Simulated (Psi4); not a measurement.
**wB97X-D/cc-pVTZ (sweep point 6) run of CH3ClMg (SMILES [CH3][Mg][Cl])**

What is the vertical singlet–triplet gap of CH3ClMg at wB97X-D/cc-pVTZ (sweep point 6)? 

The results are computed with Psi4 1.11.

4 further runs of the same task are left out: 4 set aside as unsound or not needed.

## (1) The system as given

The species is CH3ClMg (6 atoms), meant as a singlet with charge 0. SMILES: `[CH3][Mg][Cl]`. Geometry: a GFN2-xTB relaxation, a rough one for these elements and not checked as a minimum.

Bond lengths: Mg1–C2 2.088 Å, Mg1–Cl6 2.152 Å, C2–H3 1.086 Å, C2–H4 1.086 Å, C2–H5 1.086 Å. Angles: C2–Mg1–Cl6 177.3°, Mg1–C2–H3 110.3°, Mg1–C2–H4 110.4°, Mg1–C2–H5 110.4°, H3–C2–H4 108.5°, H3–C2–H5 108.6°, H4–C2–H5 108.6°.

## (2) A single-point energy at wB97X-D/cc-pVTZ (sweep point 6)

job.py

```python
import psi4

psi4.set_memory('1600 MB')
psi4.set_num_threads(1)
psi4.set_output_file('output.dat', False)

geom = psi4.geometry("""
0 1
Mg    -0.015980     0.034710    -1.221940
C      0.002800     0.002360     0.865280
H     -0.439730     0.911680     1.260490
H      1.021450    -0.073600     1.233290
H     -0.563320    -0.847270     1.235870
Cl    -0.005220    -0.027880    -3.373000
units angstrom
symmetry c1
""")

options = {'basis': 'cc-pVTZ', 'reference': 'rks', 'puream': True, 'scf_type': 'pk', 'dft_radial_points': 99, 'dft_spherical_points': 590}
psi4.set_options(options)

E, wfn = psi4.energy('wb97x-d', return_wfn=True)
print(f'total energy {E:.8f} hartree = {E * 27.211386:.5f} eV')
```

The run is started by

```
$ python job.py
```

output.dat:

```text
[...]
  Running in c1 symmetry.
[...]
  Nuclear repulsion =  103.673332364300862
[...]
  Multiplicity = 1
[...]
  Nalpha       = 19
  Nbeta        = 19
[...]
    Number of basis functions: 140
[...]
   @RKS iter   1:  -700.00430742979563   -5.76780e-01   5.33495e-03 ADIIS/DIIS
[...]
   @RKS iter   8:  -700.28396964491890   -2.15993e-07   5.24869e-07 DIIS
[...]
    Orbital Energies [Eh]
    ---------------------
    Doubly Occupied:
       1A   -101.678137     2A    -46.986011     3A    -10.249281
       4A     -9.540505     5A     -7.283513     6A     -7.281613
       7A     -7.281612     8A     -3.238417     9A     -1.971506
      10A     -1.971503    11A     -1.963551    12A     -0.868141
      13A     -0.759090    14A     -0.469382    15A     -0.469333
      16A     -0.427768    17A     -0.386546    18A     -0.386545
      19A     -0.340888
[...]
  @RKS Final Energy:  -700.28396964491890
   => Energetics <=
    Nuclear Repulsion Energy =            103.6733323643008617
    One-Electron Energy =               -1175.3859677317416299
    Two-Electron Energy =                 408.4673841411341755
    DFT Exchange-Correlation Energy =     -37.0369672084328698
    Empirical Dispersion Energy =          -0.0017512101794502
    VV10 Nonlocal Energy =                  0.0000000000000000
    Total Energy =                       -700.2839696449188978
[...]
 Multipole Moments:
 ------------------------------------------------------------------------------------
     Multipole            Electronic (a.u.)      Nuclear  (a.u.)        Total (a.u.)
 ------------------------------------------------------------------------------------
 L = 1.  Multiply by 2.5417464519 to convert [e a0] to [Debye]
 Dipole X            :         -0.0585800            0.0350723           -0.0235077
 Dipole Y            :          0.0646405            0.0205842            0.0852247
 Dipole Z            :         -9.2447354           10.0057976            0.7610622
 Magnitude           :                                                    0.7661798
[...]
```

Standard output:

```text
total energy -700.28396964 hartree = -19055.69741 eV
```

Wall time 42 s (1 thread of Intel Xeon 6975P-C (Granite Rapids), shared host); peak memory 1.5 GiB.

## (3) The triplet, same level

run.py

```python
import psi4

psi4.set_memory('1600 MB')
psi4.set_num_threads(1)
psi4.set_output_file('ch3clmg.out', False)

mol = psi4.geometry("""
0 3
Mg    -0.015980     0.034710    -1.221940
C      0.002800     0.002360     0.865280
H     -0.439730     0.911680     1.260490
H      1.021450    -0.073600     1.233290
H     -0.563320    -0.847270     1.235870
Cl    -0.005220    -0.027880    -3.373000
symmetry c1
""")

psi4.set_options({
    'reference': 'uks',
    'puream': True,
    'scf_type': 'pk',
    'dft_radial_points': 99,
    'dft_spherical_points': 590,
    'maxiter': 150,
})

e, wfn = psi4.energy('wb97x-d/cc-pVTZ', molecule=mol, return_wfn=True)
print(f'total energy {e:.8f} hartree = {e * 27.211386:.5f} eV')
```

The run is started by

```
$ python run.py
```

ch3clmg.out:

```text
[...]
  Running in c1 symmetry.
[...]
  Nuclear repulsion =  103.673332364300862
[...]
  Multiplicity = 3
[...]
  Nalpha       = 20
  Nbeta        = 18
[...]
    Number of basis functions: 140
[...]
   @UKS iter   1:  -699.68961272005288   -2.62085e-01   5.55505e-03 ADIIS/DIIS
[...]
   @UKS iter  12:  -700.10501548972422   -1.57516e-07   3.81590e-07 DIIS
[...]
   @S^2 Observed:                2.003743164E+00
[...]
    Orbital Energies [Eh]
    ---------------------
    Alpha Occupied:
       1A   -101.660413     2A    -47.015272     3A    -10.376674
       4A     -9.523144     5A     -7.267361     6A     -7.263867
       7A     -7.263864     8A     -3.262374     9A     -1.993746
      10A     -1.992122    11A     -1.992083    12A     -0.888482
      13A     -0.852605    14A     -0.579014    15A     -0.578269
      16A     -0.500884    17A     -0.411515    18A     -0.367965
      19A     -0.367955    20A     -0.177655
    Alpha Virtual:
      21A      0.019465    22A      0.019790    23A      0.066135
      24A      0.113385    25A      0.114167    26A      0.132281
[...]
  @UKS Final Energy:  -700.10501548972422
   => Energetics <=
    Nuclear Repulsion Energy =            103.6733323643008617
    One-Electron Energy =               -1174.3185354244619703
    Two-Electron Energy =                 407.5113108729576084
    DFT Exchange-Correlation Energy =     -36.9693720923413309
    Empirical Dispersion Energy =          -0.0017512101794502
    VV10 Nonlocal Energy =                  0.0000000000000000
    Total Energy =                       -700.1050154897242237
[...]
 Multipole Moments:
 ------------------------------------------------------------------------------------
     Multipole            Electronic (a.u.)      Nuclear  (a.u.)        Total (a.u.)
 ------------------------------------------------------------------------------------
 L = 1.  Multiply by 2.5417464519 to convert [e a0] to [Debye]
 Dipole X            :          0.0371485            0.0350723            0.0722208
 Dipole Y            :         -0.2198720            0.0205842           -0.1992878
 Dipole Z            :         -7.4188414           10.0057976            2.5869562
 Magnitude           :                                                    2.5956259
[...]
```

The script printed:

```text
total energy -700.10501549 hartree = -19050.82782 eV
```

Wall time 62 s (1 thread of Intel Xeon 6975P-C (Granite Rapids), shared host); peak memory 1.5 GiB.

## (4) Outcome

Level: wB97X-D/cc-pVTZ (sweep point 6).

| quantity | value |
| --- | --- |
| singlet: total energy | -700.28397 Eh |
| singlet: dipole moment | 1.95 D |
| singlet: HOMO energy | -9.28 eV |
| singlet: LUMO energy | 0.50 eV |
| singlet: HOMO–LUMO gap | 9.78 eV |
| singlet: dispersion energy | -4.60 kJ/mol |
| triplet: total energy | -700.10502 Eh |
| triplet: dipole moment | 6.60 D |
| triplet: HOMO energy (highest over α and β) | -4.83 eV |
| triplet: LUMO energy (lowest over α and β) | -4.59 eV |
| triplet: dispersion energy | -4.60 kJ/mol |
| triplet: ⟨S²⟩ | 2.004 |
| vertical energy of the triplet above the singlet | 4.870 eV |

**Reading.** At this shape the triplet lies 4.87 eV (470 kJ/mol) above the singlet.
